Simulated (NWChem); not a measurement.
**Atomisation of pyridine (C5H5N)**

```xyz
11

C      0.0000     0.0000     1.3827
C     -1.1971     0.0000     0.6707
C     -1.1387     0.0000    -0.7235
N      0.0000     0.0000    -1.4116
C      1.1387     0.0000    -0.7235
C      1.1971     0.0000     0.6707
H      0.0000     0.0000     2.4759
H     -2.1618     0.0000     1.1831
H     -2.0641     0.0000    -1.3120
H      2.0641     0.0000    -1.3120
H      2.1618     0.0000     1.1831
```
Charge 0, spin multiplicity 1.

Program: NWChem. The geometry was optimised at PBE0/def2-SVP, a minimum by its harmonic frequencies.

Basis set: def2-SVP. The atomisation energy is electronic alone: no zero-point, thermal, spin-orbit or counterpoise terms. No value is extrapolated to the basis-set limit. Free atoms are single determinants with multiplicities C 3, N 4, H 2. Correlated methods freeze the same cores in atoms and molecule, 6 orbitals in all.

No SCF solution was tested for a lower state. Open-shell Hartree-Fock references start from PBE0 orbitals.

Task: For the atomisation energy, MP2 gives 1215.6 kcal/mol and CAM-B3LYP gives 1255.2 kcal/mol. What do LDA (SVWN5), PBE, LC-wPBE (omega 0.3 per bohr) give?

Result: LDA (SVWN5): 1457.9 kcal/mol; PBE: 1301.5 kcal/mol; LC-wPBE (omega 0.3 per bohr): 1276.9 kcal/mol.
